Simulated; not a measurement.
## Worked example: the step energy

An elementary step of CH$_{6}$N$_{2}$O$_{2}$, closed shell (CH₃NO₂ ([NH2][C]([O])[OH]) + NH₃ → CH₃NO₂ ([NH][C]([OH])[OH]) + NH₃; H–N, H–N broken or loosened, H–N, O–H formed or tightened). “Start” and “end” are the PBE0-D4/def2-TZVP structures reached by relaxing down either side of its saddle point, with the molecules still in contact.

Program: an electronic-structure code. Basis: def2-TZVPP and def2-QZVPP. Cores are frozen in the correlated methods.

Energies in eV:

| quantity | end | start |
| --- | --- | --- |
| Hartree–Fock, triple zeta (X = 3) | -8167.11851 | -8167.92292 |
| Hartree–Fock, quadruple zeta (X = 4) | -8167.49497 | -8168.30044 |
| MP2 correlation, X = 3 | -29.34894 | -29.16751 |
| MP2 correlation, X = 4 | -31.54631 | -31.36846 |
| CCSD(T) correlation, X = 3 | -31.05030 | -30.84840 |

**Question.** Work out the step energy at the basis limit: extrapolate Hartree–Fock as E(X) = E∞ + A exp(−7.88 √X) and the MP2 correlation as E(X) = E∞ + B X^−2.97 (the exponents that Neese and Valeev fitted for def2-TZVPP and QZVPP), then add CCSD(T) − MP2 in triple zeta.

**Answer.** Each step is linear, so take the differences first (end − start): Hartree–Fock 0.80441 (X = 3) and 0.80547 (X = 4); MP2 correlation -0.18143 and -0.17785; CCSD(T) correlation -0.20190.
Two points give E∞ = E(4) + w [E(4) − E(3)], with w = 1/(exp(7.88 (2 − √3)) − 1) = 0.1377 for Hartree–Fock and w = 1/((4/3)^2.97 − 1) = 0.7407 for the correlation.
Hartree–Fock: 0.80547 + 0.1377 × 0.00106 = 0.8056 eV.
MP2 correlation: -0.17785 + 0.7407 × 0.00358 = -0.1752 eV.
CCSD(T) − MP2: -0.20190 − (-0.18143) = -0.0205 eV.
Sum: 0.8056 + (-0.1752) + (-0.0205) = 0.6099 eV, or 14.06 kcal/mol. Plain CCSD(T) in triple zeta gives 0.6025 eV, so the larger basis shifts the result by 0.0074 eV.

The T1 diagnostic stays at or below 0.014.

Labels in which every atom is bracketed show which atoms are joined, not bond orders.

For scale, one of the runs: CCSD(T)/def2-TZVPP, 239 basis functions, launched by `dft run in.yaml --threads 4 --pin off --events-out ev --progress --plain --max-ram 9574MiB`. Time: 98 s of wall clock on 4 CPU threads of a Oxide Virtual Turin-like; the host was shared. Peak host memory: 5 GiB.
